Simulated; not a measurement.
Consider the isomerisation: `C[C@@H]1O[C@H]1F` → `C=CC(O)F`.

Gas-phase electronic energies from the program, PBE0-D4/def2-TZVP geometries. CBS: MP2 limit from def2 TZ/QZ plus the TZ coupled-cluster correction, frozen cores. Each species was taken in one conformer, which may not be the lowest.

| species | MP2/CBS(def2) energy (Eh) |
| --- | --- |
| `C[C@@H]1O[C@H]1F` | -292.02267 |
| `C=CC(O)F` | -292.03867 |

Q: Work out ΔE.

A: ΔE = (-292.03867) − (-292.02267) = -0.01600 Eh = -10.0 kcal/mol. CCSD(T)/CBS gives -11.8 kcal/mol.

Largest T1 diagnostic among the species: 0.012.

In def2-TZVPP, CCSD(T) changes the Hartree–Fock value by +2.6 kcal/mol (the triples alone add +0.1 kcal/mol) and MP2 changes it by +4.4 kcal/mol.

Wall time of a run on species here: PBE0-D4/def2-TZVP vibrational analysis, 98 s. It ran on 4 threads of Arm Neoverse V1. Shared host; development build.
